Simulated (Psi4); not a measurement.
# C4H2N (3-cyano propargyl radical) at UBLYP/cc-pVDZ

What is the energy change on altering one bond length of C4H2N (3-cyano propargyl radical) at UBLYP/cc-pVDZ? The job is set up through a Python script.

Program for the calculation: Psi4 1.11.

### 1 The molecule

The species is C4H2N (7 atoms), meant as a doublet with charge 0. SMILES: `[CH2]C#CC#N`. Geometry: relaxed at PBE0-D4/def2-TZVP.

Bond lengths: C1–C2 1.347 Å, C2–C3 1.232 Å, C3–C4 1.352 Å, C4–N5 1.161 Å, C1–H6 1.083 Å, C1–H7 1.083 Å. Angles: C1–C2–C3 180.0°, C2–C3–C4 180.0°, C3–C4–N5 180.0°, C2–C1–H6 120.7°, C2–C1–H7 120.7°, H6–C1–H7 118.7°.

### 2 Energy and gradient at UBLYP/cc-pVDZ

File calc.py:

```python
import psi4

psi4.set_memory(2200000000)
psi4.set_num_threads(1)
psi4.set_output_file('psi4.out', False)

molecule = psi4.geometry("""
0 2
C     -1.32579405     1.91179813     2.19308386
C     -0.26985289     0.38932138     0.44644780
C      0.69524914    -1.00227294    -1.14999283
C      1.75419497    -2.52960629    -2.90176895
N      2.66415479    -3.84188880    -4.40691691
H     -3.07386631     1.38382754     3.11920084
H     -0.44408564     3.68882098     2.69998400
units bohr
symmetry c1
""")

options = {'basis': 'cc-pVDZ', 'reference': 'uks', 'puream': True, 'e_convergence': 1e-09, 'd_convergence': 1e-08, 'scf_type': 'pk', 'dft_radial_points': 99, 'dft_spherical_points': 590, 'maxiter': 100}
psi4.set_options(options)

energy_value, wavefunction = psi4.gradient('BLYP', molecule=molecule, return_wfn=True)
psi4.oeprop(wavefunction, 'WIBERG_LOWDIN_INDICES', 'DIPOLE', 'LOWDIN_CHARGES', title='BLYP')
print('gradient / Eh bohr^-1')
print(energy_value.np.round(6))
print(f'energy = {wavefunction.energy():.10f} Eh')
for k, v in sorted(psi4.core.scalar_variables().items()):
    print(f'{k:45s} {v:18.10f}')
```

The run is started by

```sh
python calc.py
```

psi4.out:

```text
[...]
  Running in c1 symmetry.
[...]
  Nuclear repulsion =  115.365742594997570
[...]
  Multiplicity = 2
[...]
  Nalpha       = 17
  Nbeta        = 16
[...]
    Number of basis functions: 80
[...]
   @UKS iter   1:  -207.88803538503890   -3.12365e-01   8.91638e-03 DIIS/ADIIS
[...]
   @UKS iter  15:  -208.20397896812437   -5.68434e-13   4.11649e-09 DIIS
[...]
   @S^2 Observed:                7.622252220E-01
[...]
    Orbital Energies [Eh]
    ---------------------
    Alpha Occupied:
       1A    -14.040854     2A     -9.984281     3A     -9.982601
       4A     -9.981000     5A     -9.979093     6A     -0.838381
       7A     -0.753112     8A     -0.684830     9A     -0.589010
      10A     -0.458827    11A     -0.428905    12A     -0.362488
      13A     -0.346169    14A     -0.321752    15A     -0.303981
      16A     -0.257170    17A     -0.204015
    Alpha Virtual:
      18A     -0.075074    19A     -0.035983    20A      0.039454
      21A      0.078890    22A      0.128965    23A      0.136772
      24A      0.138247    25A      0.196009    26A      0.261857
[...]
  @UKS Final Energy:  -208.20397896812437
   => Energetics <=
    Nuclear Repulsion Energy =            115.3657425949975703
    One-Electron Energy =                -507.4068732688418777
    Two-Electron Energy =                 213.0097925749937815
    DFT Exchange-Correlation Energy =     -29.1726408692738772
    Empirical Dispersion Energy =           0.0000000000000000
    VV10 Nonlocal Energy =                  0.0000000000000000
    Total Energy =                       -208.2039789681243747
  UHF NO Occupations:
  HONO-2 :   15  A 1.9991695
  HONO-1 :   16  A 1.9962482
[...]
  -Total Gradient:
     Atom            X                  Y                   Z
    ------   -----------------  -----------------  -----------------
       1        0.001899421182    -0.002734893068    -0.003139374706
       2        0.010776405230    -0.015540819096    -0.017826289054
       3       -0.012802596918     0.018468478913     0.021182163910
       4        0.019701663217    -0.028423057541    -0.032595727822
       5       -0.024911964765     0.035929909242     0.041210082569
       6        0.009643701750     0.002263261658    -0.005527756772
       7       -0.004306094000    -0.009963654707    -0.003303981863
[...]
 Multipole Moments:
 ------------------------------------------------------------------------------------
     Multipole            Electronic (a.u.)      Nuclear  (a.u.)        Total (a.u.)
 ------------------------------------------------------------------------------------
 L = 1.  Multiply by 2.5417464519 to convert [e a0] to [Debye]
 Dipole X            :          1.7688777           -2.4302708           -0.6613931
 Dipole Y            :         -2.5505485            3.5042977            0.9537492
 Dipole Z            :         -2.9259703            4.0200021            1.0940318
 Magnitude           :                                                    1.5949872
[...]
```

Standard output:

```text
gradient / Eh bohr^-1
[[ 0.001899 -0.002735 -0.003139]
 [ 0.010776 -0.015541 -0.017826]
 [-0.012803  0.018468  0.021182]
 [ 0.019702 -0.028423 -0.032596]
 [-0.024912  0.03593   0.04121 ]
 [ 0.009644  0.002263 -0.005528]
 [-0.004306 -0.009964 -0.003304]]
energy = -208.2039789681 Eh
CURRENT ENERGY                                   -208.2039789681
CURRENT REFERENCE ENERGY                         -208.2039789681
DD SOLVATION ENERGY                                 0.0000000000
DFT FUNCTIONAL TOTAL ENERGY                      -208.2039789681
DFT TOTAL ENERGY                                 -208.2039789681
DFT VV10 ENERGY                                     0.0000000000
DFT XC ENERGY                                     -29.1726408693
GRID ELECTRONS ALPHA                               17.0000000075
GRID ELECTRONS BETA                                16.0000000017
GRID ELECTRONS TOTAL                               33.0000000092
NUCLEAR REPULSION ENERGY                          115.3657425950
ONE-ELECTRON ENERGY                              -507.4068732688
PCM POLARIZATION ENERGY                             0.0000000000
PE ENERGY                                           0.0000000000
SCF ITERATION ENERGY                             -208.2039789681
SCF ITERATIONS                                     15.0000000000
SCF TOTAL ENERGY                                 -208.2039789681
TWO-ELECTRON ENERGY                               213.0097925750
XC GRID RADIAL POINTS                              99.0000000000
XC GRID SPHERICAL POINTS                          590.0000000000
XC GRID TOTAL POINTS                           385637.0000000000
```

It took 48 s on 1 thread of Intel Xeon Platinum 8259CL at 2.50GHz (Skylake/Cascade Lake), shared host; peak memory 1.1 GiB.

### 3 The distorted shape at the same level

File calc.py:

```python
import psi4

psi4.set_memory('2200 MB')
psi4.set_num_threads(1)
psi4.set_output_file('c4h2n.out', False)

mol = psi4.geometry("""
0 2
C     -0.424092     1.095490     1.013519
C      0.134688     0.289830     0.089239
C      0.645398    -0.446570    -0.755561
C      1.205768    -1.254800    -1.682561
N      1.687298    -1.949230    -2.479051
H     -1.626620     0.732290     1.650610
H      0.042488     2.035850     1.281759
symmetry c1
""")

psi4.set_options({
    'reference': 'uks',
    'puream': True,
    'e_convergence': 1e-09,
    'd_convergence': 1e-08,
    'scf_type': 'pk',
    'dft_radial_points': 99,
    'dft_spherical_points': 590,
    'maxiter': 100,
})

E, wfn = psi4.gradient('blyp/cc-pVDZ', return_wfn=True)
psi4.oeprop(wfn, 'QUADRUPOLE', 'MULLIKEN_CHARGES', 'WIBERG_LOWDIN_INDICES', title='BLYP')
print('gradient / Eh bohr^-1')
print(E.np.round(6))
print(f'energy = {wfn.energy():.10f} Eh')
```

The run is started by

```sh
python calc.py
```

c4h2n.out, shortened:

```text
[...]
  Running in c1 symmetry.
[...]
  Nuclear repulsion =  114.353451693264603
[...]
  Multiplicity = 2
[...]
  Nalpha       = 17
  Nbeta        = 16
[...]
    Number of basis functions: 80
[...]
   @UKS iter   1:  -207.82118099444034   -3.19543e-01   9.13233e-03 ADIIS/DIIS
[...]
   @UKS iter  17:  -208.17110960228845   -2.10321e-12   8.80722e-09 DIIS
[...]
   @S^2 Observed:                7.636170217E-01
[...]
  @UKS Final Energy:  -208.17110960228845
   => Energetics <=
    Nuclear Repulsion Energy =            114.3534516932646028
    One-Electron Energy =                -505.4212725950480944
    Two-Electron Energy =                 211.9803907740259206
    DFT Exchange-Correlation Energy =     -29.0836794745309071
    Empirical Dispersion Energy =           0.0000000000000000
    VV10 Nonlocal Energy =                  0.0000000000000000
    Total Energy =                       -208.1711096022884533
  UHF NO Occupations:
  HONO-2 :   15  A 1.9989847
  HONO-1 :   16  A 1.9961279
[...]
  -Total Gradient:
     Atom            X                  Y                   Z
    ------   -----------------  -----------------  -----------------
       1        0.073092575726     0.023259838255    -0.037960650830
       2        0.017799313408    -0.017976923737    -0.024485210986
       3       -0.013600934477     0.020328838338     0.022960032372
       4        0.019922728949    -0.029130010598    -0.033211650858
       5       -0.025042624743     0.036144090099     0.041442813258
       6       -0.072355318895    -0.022285886525     0.038054636005
       7        0.000184199620    -0.010341130821    -0.006800685278
[...]
 Multipole Moments:
 ------------------------------------------------------------------------------------
     Multipole            Electronic (a.u.)      Nuclear  (a.u.)        Total (a.u.)
 ------------------------------------------------------------------------------------
[...]
```

On the terminal:

```text
gradient / Eh bohr^-1
[[ 0.073093  0.02326  -0.037961]
 [ 0.017799 -0.017977 -0.024485]
 [-0.013601  0.020329  0.02296 ]
 [ 0.019923 -0.02913  -0.033212]
 [-0.025043  0.036144  0.041443]
 [-0.072355 -0.022286  0.038055]
 [ 0.000184 -0.010341 -0.006801]]
energy = -208.1711096023 Eh
```

Run time: 47 s. Hardware: 1 thread of Intel Xeon Platinum 8259CL at 2.50GHz (Skylake/Cascade Lake), shared host; peak memory 1.1 GiB.

### 4 Results

At UBLYP/cc-pVDZ:

| quantity | value |
| --- | --- |
| first shape: total energy | -208.20398 Eh |
| first shape: dipole moment | 4.05 D |
| first shape: HOMO energy (highest over α and β) | -5.55 eV |
| first shape: LUMO energy (lowest over α and β) | -4.39 eV |
| first shape: ⟨S²⟩ | 0.762 |
| first shape: largest force on an atom | 3.090 eV/Å |
| distorted shape: total energy | -208.17111 Eh |
| distorted shape: dipole moment | 3.94 D |
| distorted shape: HOMO energy (highest over α and β) | -5.56 eV |
| distorted shape: LUMO energy (lowest over α and β) | -4.38 eV |
| distorted shape: ⟨S²⟩ | 0.764 |
| distorted shape: largest force on an atom | 4.401 eV/Å |
| energy change with the C1–H6 bond stretched from 1.083 to 1.409 Å | 0.894 eV |

In words: With the C1–H6 bond stretched from 1.083 to 1.409 Å the energy rises by 0.89 eV (20.6 kcal/mol). The first shape isn't relaxed at this level, so the change isn't measured from a minimum. Mulliken charges (distorted shape) run from -0.39 on C4 to +0.32 on C3; they depend strongly on the basis.
